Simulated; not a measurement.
Several starts with the same atoms were relaxed. Hydrogen isocyanide, drawn as [C-]#[NH+]. Multiplicity 1 throughout.

Atoms are numbered as in this geometry, which each start damages in one way:

```xyz
3

C      1.0935     0.1550     0.0182
N     -0.0542    -0.0008    -0.0001
H     -1.0393    -0.1541    -0.0181
```
Charge 0, spin multiplicity 1.

Calculation: Hartree-Fock/def2-TZVP, restricted.

|  | start | first stationary point | final structure | point group | ΔE (kcal/mol) |
|---|---|---|---|---|---|
| A | bond C1-N2 stretched by 0.9 A | minimum | same bonds | C∞v | 10.6 |
| B | all coordinates scaled by 1.25 | minimum | same bonds | C∞v | 10.6 |
| C | every atom displaced at random, sigma 0.40 A | minimum | same bonds | C∞v | 10.6 |
| D | bond N2-H3 stretched by 1.4 A | minimum | same bonds | C∞v | 10.6 |
| E | every atom displaced at random, sigma 0.10 A | minimum | same bonds | C∞v | 10.6 |
| F | positions of C1 and N2 exchanged | minimum | C#N | C∞v | 0.0 |
| G | all coordinates scaled by 0.88 | minimum | same bonds | C∞v | 10.6 |
| H | every atom displaced at random, sigma 0.20 A | minimum | same bonds | C∞v | 10.6 |

ΔE is the electronic energy of the final structure above the lowest one found. Bonds are judged by distance (1.2 times the sum of covalent radii, 1.32 for bridging hydrogen, 1.5 where pieces are held stiffly; atoms across a flat four-ring of two O, N, S or halogen bridges, and doubly bridged s-block atoms, are not joined). An optimiser finds the nearest stationary point, so a lower structure may exist.
